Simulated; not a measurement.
Compare A (`OC1=CC=N1`) with its isomer B (`CC(=O)C#N`).

Calculated with an electronic-structure code (gas phase, PBE0-D4/def2-TZVP geometries, no zero-point term in ΔE). CBS: MP2 limit from def2 TZ/QZ plus the TZ coupled-cluster correction, frozen cores. This one scheme is used for every species. Functionals use def2-TZVPP. B3LYP here is the variant with VWN-RPA as its local correlation; programs differ in this. One conformer a species, not always the lowest.

A:

```xyz
8

O     0.870    0.263   -1.677
C     0.296    0.057   -0.525
C     0.403   -0.762    0.533
C    -0.756    0.074    1.009
N    -0.869    0.868   -0.002
H     0.418    1.002   -2.107
H     1.010   -1.588    0.861
H    -1.372    0.086    1.907
```

B:

```xyz
8

C     0.496    0.682    0.486
C     0.170   -0.655   -0.091
O     0.840   -1.644    0.013
C    -1.100   -0.708   -0.845
N    -2.092   -0.728   -1.427
H     0.551    1.424   -0.315
H     1.442    0.630    1.022
H    -0.307    0.999    1.158
```

Q: Which isomer does CCSD(T)/CBS put lower? Give the gap. (An estimate is asked.)

A: The calculation gave: B, by 61.9 kcal/mol.

Q: Give E(B) − E(A) in kcal/mol with ωB97M-V, CCSD(T)/def2-TZVPP, B3LYP-D4, CCSD/def2-TZVPP, BLYP-D4, LDA (SPW92), B3LYP. (Best estimate.)

A: The calculation gave: ωB97M-V -61.2, CCSD(T)/def2-TZVPP -64.3, B3LYP-D4 -64.5, CCSD/def2-TZVPP -65.8, BLYP-D4 -65.3, LDA (SPW92) -48.1, B3LYP -64.7. None reverses the order clearly.

Q: Does the order hold for the free energy at 298.15 K (harmonic terms from PBE0-D4)? (Estimate.)

A: The calculation gave: Yes: G(B) − G(A) = -63.3 kcal/mol, for one conformer each.

Largest T1 diagnostic: 0.025.

At CCSD(T), def2-SVP lies −7.4 kcal/mol from the extrapolated value and def2-TZVPP −2.4 kcal/mol. From r2SCAN to r2SCAN0 (25 % exact exchange), in def2-TZVPP and without D4, E(B) − E(A) moves by +1.2 kcal/mol.

Wall times of runs on species here (8 atoms): BLYP-D4/def2-TZVPP single point (2 runs), 1.5 to 2.3 s each on 2 threads; CCSD(T)/def2-SVP single point (2 runs), 3.5 to 4.1 s each on 2 threads; wB97M-V/def2-TZVPP single point (2 runs), 7 to 11 s each on 2 threads; PBE0-D4/def2-TZVP vibrational analysis (2 runs), 73 s to 1.9 min each on 2 threads, plus one NVIDIA H100 GPU for one of the runs. They ran on AMD EPYC 7R13 or Arm Neoverse V1. The hosts and some GPUs were shared, so the times are rough. The program was a development build.
